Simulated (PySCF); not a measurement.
Intended: HLi, charge -1, doublet, at the geometry of the source list (a state made from the parent by changing its charge; the spin is typed, not shown lowest), B3LYP/def2-TZVP, IEF-PCM(water) in PySCF.

The PySCF input:
```python
from pyscf import gto, scf, dft, solvent

mol = gto.Mole()
mol.atom = '''
    Li    0.409200    0.099800   -0.548300
    H    -0.409200   -0.099800    0.548300
'''
mol.basis = 'def2-tzvp'
mol.charge = -1
mol.spin = 1
mol.verbose = 3
mol.build()

mf = dft.UKS(mol)
mf.xc = 'b3lyp'
mf = mf.PCM()
mf.with_solvent.method = 'IEFPCM-SMD'
mf.with_solvent.eps = 78.3553
mf.kernel()
```

It wrote (shortened):

```
WARN: PCM is an experimental feature. It is still in testing.
Features and APIs may be changed in the future.

Traceback (most recent call last):
  File "input.py", line 19, in <module>
  File "<string>", line 2, in kernel
  File "site-packages/pyscf/scf/hf.py", line 2099, in scf
  File "site-packages/pyscf/scf/hf.py", line 132, in kernel
  File "site-packages/pyscf/solvent/_attach_solvent.py", line 88, in get_veff
  File "site-packages/pyscf/solvent/ddcosmo.py", line 764, in kernel
  File "site-packages/pyscf/solvent/pcm.py", line 470, in _get_vind
  File "site-packages/pyscf/solvent/pcm.py", line 445, in build
RuntimeError: Unknown implicit solvent model: IEFPCM-SMD
```

Q: Diagnose this run.

A: The model's name is misspelt. The run stops with an error: `RuntimeError: Unknown implicit solvent model: IEFPCM-SMD`. Mend: 'IEF-PCM'.
```diff
 mf = mf.PCM()
-mf.with_solvent.method = 'IEFPCM-SMD'
+mf.with_solvent.method = 'IEF-PCM'
 mf.with_solvent.eps = 78.3553
```
The mended run converges to -8.16729 Eh.
